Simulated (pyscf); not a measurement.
Optimised with ωB97X-D3(BJ)/def2-SVP in PySCF.

Problem. PBE/def2-TZVP puts the barrier of :HSi–SiH₃ (SMILES [SiH][SiH3]) [singlet] + H• (SMILES [H]) → [HSi=SiH₂]• (SMILES [SiH]=[SiH2]) + H₂ (SMILES [H][H]) (hydrogen abstraction; doublet surface; H–Si broken, H–H formed) at -2.0 kcal/mol and the reaction energy at -32.8 kcal/mol, from the separated reactants. What do B3LYP-D3(BJ)/def2-TZVP, M06-2X/def2-TZVP, ωB97M-D3(BJ)/def2-TZVP give on the same structures?

Solution. B3LYP-D3(BJ): ΔE‡ = -1.6 kcal/mol, ΔE = -33.1 kcal/mol; M06-2X: ΔE‡ = 3.4 kcal/mol, ΔE = -32.5 kcal/mol; ωB97M-D3(BJ): ΔE‡ = 3.0 kcal/mol, ΔE = -29.6 kcal/mol. PBE's barrier lies under all of them, by 0.4 to 5.3 kcal/mol. Its reaction energy is close to those of B3LYP-D3(BJ) and M06-2X; ωB97M-D3(BJ) makes the reaction about 3 kcal/mol less exothermic. At PBE, B3LYP-D3(BJ) this geometry lies under the reactants; that is no barrier but a single point on another level's saddle, and it doesn't show where such a level's own saddle lies, or whether it has one. One saddle was located; it need not be the lowest between these sides. The angle at the transferred H is 166°.
